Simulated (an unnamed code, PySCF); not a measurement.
Molecule: chloro(difluoro)methane, CHClF2, charge 0, multiplicity 1. 
Structure (B3LYP-D3(BJ)/def2-TZVP (unnamed code) minimum search):
```
C
F 1 1.3432
F 1 1.3432 2 108.21
H 1 1.0879 2 110.03 3 120.24
Cl 1 1.7787 4 109.10 3 120.43
```
Charge 0, spin multiplicity 1.


Property: enthalpy of formation at 298 K (from the atomisation energy, B3LYP-D3(BJ)/def2-TZVP harmonic zero-point and thermal terms from PySCF, and the atoms' enthalpies of formation in the G2/97 table; no spin-orbit terms, and no core term in the frozen-core levels), in eV. Valence correlation only, unless marked. Open shells are spin-unrestricted. No spin-orbit coupling. No relativistic terms. The coupled-cluster limit lacks core correlation, which all-electron functionals hold. Basis-set limits of correlation are two-point, X^-3; Hartree-Fock from the larger set. The bracket is a focal-point correction in the basis named.

```csv
level,program,enthalpy of formation at 298 K (eV)
HF/cc-pV(Q+d)Z,unnamed code,0.91
PBE0/STO-3G,unnamed code,-6.09
```

**Question.** Estimate the value at RI-MP2/CBS(aug-cc-pV(T+d)Z,aug-cc-pV(Q+d)Z)+[CCSD(T)-MP2]/aug-cc-pV(T+d)Z as computed with the unnamed code.

**Answer.** -5.10 eV
